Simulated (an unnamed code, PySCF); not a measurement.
Molecule: C4H6O2 (charge 0, singlet). 
Structure (B3LYP-D3(BJ)/def2-TZVP (unnamed code) minimum search):
```
C
O 1 1.2079
C 1 1.5003 2 124.27
H 3 1.0870 1 109.70 2 0.00
H 3 1.0918 4 110.55 1 121.42
H 3 1.0918 4 110.55 5 117.17
C 1 1.5499 2 119.32 3 -180.00
O 7 1.2079 1 119.32 2 -180.00
C 7 1.5003 8 124.27 1 -180.00
H 9 1.0870 7 109.70 8 0.00
H 9 1.0918 10 110.55 7 -121.42
H 9 1.0918 10 110.55 11 -117.17
```
Charge 0, spin multiplicity 1.


Quantity: enthalpy of formation at 298 K (from the atomisation energy, B3LYP-D3(BJ)/def2-TZVP harmonic zero-point and thermal terms from the unnamed code, and the atoms' enthalpies of formation in the G2/97 table; no spin-orbit terms, and no core term in the frozen-core levels), in kcal/mol. Cores are frozen in the correlated levels unless marked. UHF or UKS for open shells. No spin-orbit coupling. No relativistic terms. The coupled-cluster limit lacks core correlation, which all-electron functionals hold. CBS marks a two-point X^-3 extrapolation of the correlation energy; Hartree-Fock from the larger set. [CCSD(T)-MP2]/basis is that difference in the basis named.

```
level                       program  enthalpy of formation at 298 K (kcal/mol)
--------------------  -------------  -----------------------------------------
HF/aug-cc-pVQZ              unnamed                                      274.8
HF-D3(BJ)/def2-TZVPD  PySCF + dftd3                                      234.5
SVWN5/def2-TZVPD            unnamed                                     -278.7
PBE/def2-TZVPD              unnamed                                     -114.9
```

### Question
Estimate the value at RI-MP2/CBS(cc-pVTZ,cc-pVQZ)+[CCSD(T)-MP2]/cc-pVTZ as computed with the unnamed code.

### Answer
-76.9 kcal/mol, so PBE/def2-TZVPD differs from it by -38.0 kcal/mol.
